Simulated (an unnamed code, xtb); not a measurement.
**Ligand exchange: CH2ClF + SiH2(CH3)F → CH2F2 + SiH2(CH3)Cl**

Species: CH2ClF (chlorofluoromethane) `FCCl`, singlet; SiH2(CH3)F, singlet; CH2F2 `FCF`, singlet; SiH2(CH3)Cl, singlet. The partners trade Cl for F: C–Cl and Si–F bonds give way to C–F and Si–Cl.

Shapes, held fixed at every level: PBE0-D4/def2-TZVP. Programs: unnamed code, xtb 6.7.1. The zero-point and thermal change to 298 K, harmonic and unscaled (PBE0-D4/def2-TZVP), is +1.9 kJ/mol.

| level | kind | ΔH(298 K) (kJ/mol) | less CCSD(T)/CBS estimate | core time (sum over the molecules) |
| --- | --- | --- | --- | --- |
| GFN0-xTB | semi-empirical | -34.8 | -68.6 | – |
| SPW92/def2-TZVPP | LDA | +25.7 | -8.1 | 8.4 s |
| wB97X-V/def2-TZVPP | range-separated hybrid | +27.0 | -6.8 | 37 s |
| MP2/def2-SVP | perturbation theory | +12.3 | -21.5 | – |
| CCSD(T)/def2-SVP | coupled cluster or CI | +9.3 | -24.5 | 7.1 s |
| CCSD(T)/def2-TZVPP | coupled cluster or CI | +30.2 | -3.6 | 2.3 min |
| CCSD/def2-TZVPP | coupled cluster or CI | +29.9 | -3.9 | – |
| CCSD(T)/CBS estimate | coupled cluster or CI | +33.8 | 0.0 | 4 min |

The highest level, CCSD(T)/CBS estimate, gives ΔH(298 K) = +33.8 kJ/mol; the levels span -34.8 to +33.8. They disagree on the sign: 7 of 8 are positive. GFN0-xTB strays far from the other rows. The column of differences is taken from that level and isn't an error. No measured value is set beside it here. The CBS estimate extrapolates MP2 from def2-TZVPP and def2-QZVPP and adds CCSD(T) − MP2 in the triple-zeta set, cores frozen. CCSD(T)/CBS estimate lies outside the range of all other levels here, so it shouldn't be taken on trust. Core time is wall time times threads, on shared x86 and Arm servers, and rough.

Run times of the runs behind this (wall time), on 1 to 4 threads of various AMD EPYC, Arm Neoverse and Intel Xeon processors (where recorded), plus one NVIDIA H100 GPU for one of the runs. Of these: PBE0-D4/def2-TZVP vibrational analysis in the unnamed code (4 runs, 5 to 8 atoms), 7 to 74 s each on 2 to 4 threads. Some hosts and some GPUs were shared, so the times are rough. The unnamed code was a development build.
